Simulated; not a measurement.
in.yaml

```yaml
crystal:
  periodic: [false, false, false]
  atoms:
    - {symbol: Al, position_ang: [0.116078, -0.154103, 1.741938]}
    - {symbol: Ge, position_ang: [-0.048796, -0.128229, -0.752141]}
    - {symbol: B, position_ang: [0.027824, 1.330453, 0.408158]}
    - {symbol: H, position_ang: [0.110933, -0.903833, 3.197369]}
basis:
  gaussian: {orbitals: cc-pVDZ}
magnetization: {spin_polarized: true, initial_magnetization: 1}
correlation: {method: ccsd_t, electrons: outside_noble_gas}
accuracy: high
```

```sh
$ dft run in.yaml --threads 1 --pin off --events-out ev --progress --plain --max-ram 2393MiB
```

Log:

```
1351 factors; integrals over basis functions are off by at most 4.4e-9 eV
mean field evaluation 1: about -63738.5728 eV, gradient 9.4e0 eV
mean field evaluation 2: about -63738.6260 eV, gradient 9.4e0 eV
mean field evaluation 4: about -63739.6462 eV, gradient 2.3e0 eV
mean field evaluation 8: about -63739.7648 eV, gradient 4.6e-1 eV
mean field evaluation 16: about -63739.8400 eV, gradient 1.1e-1 eV
mean field evaluation 32: about -63739.8434 eV, gradient 6.8e-3 eV
mean field evaluation 64: about -63739.8435 eV, gradient 2.1e-6 eV
mean field evaluation 96: about -63739.8255 eV, gradient 2.0e-1 eV
mean field evaluation 128: about -63739.8435 eV, gradient 1.8e-4 eV
mean field evaluation 160: about -63739.4947 eV, gradient 3.0e0 eV
...
cycle  23  -6.54618152 eV  change    1.8e-7 eV  update   1.4e-7
cycle  24  -6.54618153 eV  change   -1.0e-8 eV  update   5.7e-8
cycle  25  -6.54618152 eV  change    6.9e-9 eV  update   3.2e-8
cycle  26  -6.54618153 eV  change   -9.1e-9 eV  update   2.1e-8
cycle  27  -6.54618153 eV  change   -1.2e-9 eV  update   1.4e-8
cycle  28  -6.54618153 eV  change   4.2e-10 eV  update   9.3e-9
cycle  29  -6.54618153 eV  change   -1.5e-9 eV  update   5.2e-9
cycle  30  -6.54618153 eV  change    1.8e-9 eV  update   2.8e-9
cycle  31  -6.54618153 eV  change   9.3e-10 eV  update   1.4e-9
cycle  32  -6.54618153 eV  change   6.5e-10 eV  update  6.6e-10
perturbative correction -0.44500009 eV, -0.0163534518 hartree
Total energy: -63746.83465797 eV, -2342.6529645241 hartree
```

Ran on 1 thread of Arm Neoverse V1, shared host: 45 s wall, 0.26 GiB peak host memory.
